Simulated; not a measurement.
Species: sum formula H₆Si₂NO, charge 0, multiplicity 2. It need not be the lowest isomer of its formula. 
Structure (B3LYP-D3(BJ)/def2-TZVP minimum search):
SMILES: N[SiH2]O[SiH2]
```xyz
10

N     -1.4347     1.3446    -0.7048
Si    -1.2423    -0.1876     0.0232
O      0.3160    -0.6814     0.2373
Si     1.8826    -0.2085     0.3271
H     -1.3813     2.2014    -0.1789
H     -1.2987     1.4992    -1.6905
H     -1.8656    -1.1982    -0.8525
H     -1.8682    -0.1188     1.3587
H      2.7296    -1.4316     0.3481
H      2.2350     0.6330    -0.8538
```
Charge 0, spin multiplicity 2.


Quantity: enthalpy of formation at 298 K (from the atomisation energy, B3LYP-D3(BJ)/def2-TZVP harmonic zero-point and thermal terms from the program, and the atoms' enthalpies of formation in the G2/97 table, which holds older values for B and Si; no spin-orbit terms, and no core term in the frozen-core levels), in eV. Cores are frozen in the correlated levels unless marked. Open shells are spin-unrestricted. No spin-orbit coupling. Non-relativistic. The coupled-cluster limit lacks core correlation, which all-electron functionals hold. Basis-set limits of correlation are two-point, X^-3; Hartree-Fock from the larger set. The bracket is a focal-point correction in the basis named.

```tsv
level	program	enthalpy of formation at 298 K (eV)
HF/6-31G*	unnamed code	7.68
HF/cc-pV(T+d)Z	unnamed code	6.54
B3LYP-D4/def2-TZVPD	unnamed code + dftd4	-3.05
BHLYP-D4/def2-TZVPD	unnamed code + dftd4	-2.25
B2PLYP-D4/def2-TZVPD	unnamed code + dftd4	-2.65
RPA@PBE/cc-pV(T+d)Z	unnamed code	-0.76
MP2/6-31G*	unnamed code	1.21
SCS-MP2/cc-pV(T+d)Z	unnamed code	-2.49
CCSD/6-31G*	unnamed code	1.88
CCSD/aug-cc-pV(T+d)Z	unnamed code	-1.79
CCSD/CBS(aug-cc-pV(T+d)Z,aug-cc-pV(Q+d)Z)	unnamed code	-2.68
CCSD(T)/6-31G*	unnamed code	1.65
CCSD(T)/cc-pV(T+d)Z	unnamed code	-1.93
RI-MP2/CBS(aug-cc-pV(T+d)Z,aug-cc-pV(Q+d)Z)+[CCSD(T)-MP2]/aug-cc-pV(Q+d)Z	unnamed code	-3.15
CCSD(T)/CBS(aug-cc-pV(T+d)Z,aug-cc-pV(Q+d)Z)	unnamed code	-3.16
```
